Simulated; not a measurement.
Breaking the C1–H3 bond in CHN (SMILES C#N) (multiplicity 1 held, fragments rigid). Energies count from the point at 1.067 Å.
Geometry at that point (charge 0, multiplicity 1):
```xyz
3

C      0.000     0.000    -0.497
N      0.000     0.000     0.649
H      0.000     0.000    -1.564
```

R- and RO- levels are restricted; in cc, def2 and unpolarised 6-31G sets they are followed outwards from rest. Unrestricted levels (U-) break spin symmetry where that is lower. Curves can end on different states.

Cores are frozen in the correlated methods.

Codes used: unnamed code (Gaussian orbitals). Each number belongs to the level named beside it.

Energies in kJ/mol.

```csv
R (Å),R-HF/cc-pVDZ,U-SCS-MP2/cc-pVDZ,R-CCSD(T)/cc-pVDZ,U-CCSD(T)/cc-pVDZ,R-CCSDT/cc-pVDZ,R-CCSDT(Q)/cc-pVDZ
0.853,146,155,157,157,157,157
0.960,29,34,35,35,35,35
1.067,0,0,0,0,0,0
1.173,20,14,13,13,13,13
1.280,66,55,52,52,52,52
1.440,157,138,131,131,131,131
1.600,257,229,215,215,215,214
1.867,416,467,337,348,337,336
2.133,553,554,424,446,425,422
2.454,685,592,480,507,486,480
2.880,814,606,492,527,519,506
3.414,921,610,466,531,529,511
```

Doubts at one or more of the structures used: a restricted determinant that unrestricted orbitals would lower (R-HF/cc-pVDZ, R-CCSD(T)/cc-pVDZ, R-CCSDT/cc-pVDZ, R-CCSDT(Q)/cc-pVDZ); a spin-contaminated determinant (U-SCS-MP2/cc-pVDZ, U-CCSD(T)/cc-pVDZ); other coupled-cluster roots lie near (R-CCSD(T)/cc-pVDZ, R-CCSDT/cc-pVDZ, R-CCSDT(Q)/cc-pVDZ); T1 above 0.05 (R-CCSD(T)/cc-pVDZ, U-CCSD(T)/cc-pVDZ, R-CCSDT/cc-pVDZ, R-CCSDT(Q)/cc-pVDZ); the program's own flag: large difference (U-CCSD(T)/cc-pVDZ).

The program is a quantum-chemistry and plane-wave code.
